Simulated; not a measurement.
Program: an electronic-structure code.

Input:

```yaml
crystal:
  periodic: [false, false, false]
  atoms:
    - { symbol: Si, position_ang: [-0.357923, -0.37437, -0.994539] }
    - { symbol: "N", position_ang: [-0.013832, -0.431154, 0.754872] }
    - { symbol: H, position_ang: [-1.308456, 0.76352, -1.208726] }
    - { symbol: H, position_ang: [0.953099, -0.146535, -1.682658] }
    - { symbol: H, position_ang: [-0.979401, -1.641205, -1.526939] }
    - { symbol: H, position_ang: [0.670845, 1.112009, 1.080557] }
    - { symbol: Cl, position_ang: [1.187238, 2.365584, 1.160439] }
    - { symbol: H, position_ang: [0.682368, -1.127303, 1.049451] }
    - { symbol: H, position_ang: [-0.834038, -0.520548, 1.367544] }
magnetization:
  spin_polarized: true
basis:
  gaussian: { orbitals: def2-SVP }
hamiltonian:
  xc: pbe
neb:
  order_check: false
  images: 5
  f_tol: 0.5
  max_iterations: 8
  final_atoms:
    - { symbol: H, position_ang: [-0.8277191, -0.93460309, 1.97407329] }
    - { symbol: H, position_ang: [0.65178378, -1.51651826, 1.61819664] }
    - { symbol: Cl, position_ang: [0.67376581, 2.00683258, -0.34018017] }
    - { symbol: H, position_ang: [0.41873863, 0.09247338, 1.74679046] }
    - { symbol: H, position_ang: [-0.48263387, -0.63745694, -0.72921761] }
    - { symbol: H, position_ang: [0.88812763, 0.16098264, -2.61589521] }
    - { symbol: H, position_ang: [-1.35942881, 1.0915073, -2.25502248] }
    - { symbol: "N", position_ang: [0.17148276, -0.80547181, 2.18827505] }
    - { symbol: Si, position_ang: [-0.13421684, 0.5422522, -1.58701898] }
  initial_path: idpp
```

Run as:

```bash
$ dft run input.yaml --threads 2 --pin off --max-ram 3072MiB --backend cpu --events-out ev --progress --plain --runs-dir out
```

Question: What does the program answer?

Answer: The input was rejected before any iteration.

```
Error: 6 input errors — fix all and re-run
  1. invalid value for `neb.final_atoms`: atom 0 is H but atom 0 of crystal.atoms is Si — the final endpoint must list the same atoms in the same order
  2. invalid value for `neb.final_atoms`: atom 1 is H but atom 1 of crystal.atoms is N — the final endpoint must list the same atoms in the same order
  3. invalid value for `neb.final_atoms`: atom 2 is Cl but atom 2 of crystal.atoms is H — the final endpoint must list the same atoms in the same order
  4. invalid value for `neb.final_atoms`: atom 6 is H but atom 6 of crystal.atoms is Cl — the final endpoint must list the same atoms in the same order
  5. invalid value for `neb.final_atoms`: atom 7 is N but atom 7 of crystal.atoms is H — the final endpoint must list the same atoms in the same order
  6. invalid value for `neb.final_atoms`: atom 8 is Si but atom 8 of crystal.atoms is H — the final endpoint must list the same atoms in the same order
```

Timing: the PBE/def2-SVP path search behind this (9 atoms in its input) lasted 0.02 s of wall time on 2 threads of Arm Neoverse V2. The host was shared, so the time is rough. The program was a development build.
